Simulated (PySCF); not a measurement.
# Level of theory and bond dissociation enthalpies: diethyl ether

Structure: `CCOCC` (C4H10O). Numbering: `[CH3:1][CH2:2][O:3][CH2:4][CH3:5]`

All levels share the PBE0-D3(BJ)/def2-SVP structures and the GFN2-xTB thermal terms; only the single-point energies (PySCF) change. Values are bond dissociation enthalpies (298 K, kJ/mol).

```jsonl
{"level": "BLYP-D3(BJ)/def2-TZVP", "C2–O3": "312", "C1–C2": "330", "C2–H": "371", "C1–H": "412"}
{"level": "BP86-D3(BJ)/def2-TZVP", "C2–O3": "327", "C1–C2": "345", "C2–H": "380", "C1–H": "421"}
{"level": "PBE0-D3(BJ)/6-311++G(2d,2p)", "C2–O3": "328", "C1–C2": "352", "C2–H": "375", "C1–H": "411"}
{"level": "PBE0-D3(BJ)/ma-def2-TZVP", "C2–O3": "329", "C1–C2": "350", "C2–H": "373", "C1–H": "410"}
{"level": "PBE0-D3(BJ)/def2-TZVP", "C2–O3": "329", "C1–C2": "351", "C2–H": "373", "C1–H": "410"}
{"level": "CAM-B3LYP-D3(BJ)/def2-TZVP", "C2–O3": "331", "C1–C2": "345", "C2–H": "382", "C1–H": "419"}
{"level": "PBE-D3(BJ)/def2-TZVP", "C2–O3": "331", "C1–C2": "352", "C2–H": "369", "C1–H": "411"}
{"level": "PBE0-D3(BJ)/6-31+G*", "C2–O3": "331", "C1–C2": "359", "C2–H": "378", "C1–H": "415"}
{"level": "PBE0-D3(BJ)/pcseg-1", "C2–O3": "332", "C1–C2": "357", "C2–H": "375", "C1–H": "413"}
{"level": "PBE0-D3(BJ)/ma-def2-SVP", "C2–O3": "334", "C1–C2": "358", "C2–H": "373", "C1–H": "410"}
```

The widest spread is that of C1–C2: 29 kJ/mol, from 330 to 359.

Cost: 10 timed runs behind this (inputs of 15 atoms) needed 19 s to 4 min of wall time each (median 72 s), on one thread of Arm Neoverse V1. The hosts were shared, so the times are rough.
